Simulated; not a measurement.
We consider spinel ZnGa₂O₄, described by PBEsol (PAW).

Settings: plane-wave cutoff 520 eV, 6×6×6 k mesh, Fermi–Dirac smearing 0.01 eV, scalar-relativistic PAW data made under PBE.

Starting structure:

```
CELL_PARAMETERS angstrom
      0.00000     4.16500     4.16500
      4.16500     0.00000     4.16500
      4.16500     4.16500     0.00000
ATOMIC_POSITIONS crystal
  Zn 0.50000 0.50000 0.50000
  Zn 0.75000 0.75000 0.75000
  Ga 0.12500 0.62500 0.12500
  Ga 0.62500 0.12500 0.12500
  Ga 0.12500 0.12500 0.62500
  Ga 0.12500 0.12500 0.12500
  O  0.88700 0.33900 0.88700
  O  0.91100 0.36300 0.36300
  O  0.88700 0.88700 0.33900
  O  0.36300 0.91100 0.36300
  O  0.88700 0.88700 0.88700
  O  0.36300 0.36300 0.36300
  O  0.33900 0.88700 0.88700
  O  0.36300 0.36300 0.91100
```

Problem. Into what structure does the relaxation of cell and atoms lead at this level, with the symmetry of the start kept?

Solution. The volume rises by 0.3 %; final space group Fd-3m.
```
CELL_PARAMETERS angstrom
      0.00000     4.16979     4.16979
      4.16979     0.00000     4.16979
      4.16979     4.16979     0.00000
ATOMIC_POSITIONS crystal
  Zn 0.50000 0.50000 0.50000
  Zn 0.75000 0.75000 0.75000
  Ga 0.12500 0.62500 0.12500
  Ga 0.62500 0.12500 0.12500
  Ga 0.12500 0.12500 0.62500
  Ga 0.12500 0.12500 0.12500
  O  0.88632 0.34105 0.88632
  O  0.90895 0.36368 0.36368
  O  0.88632 0.88632 0.34105
  O  0.36368 0.90895 0.36368
  O  0.88632 0.88632 0.88632
  O  0.36368 0.36368 0.36368
  O  0.34105 0.88632 0.88632
  O  0.36368 0.36368 0.90895
```
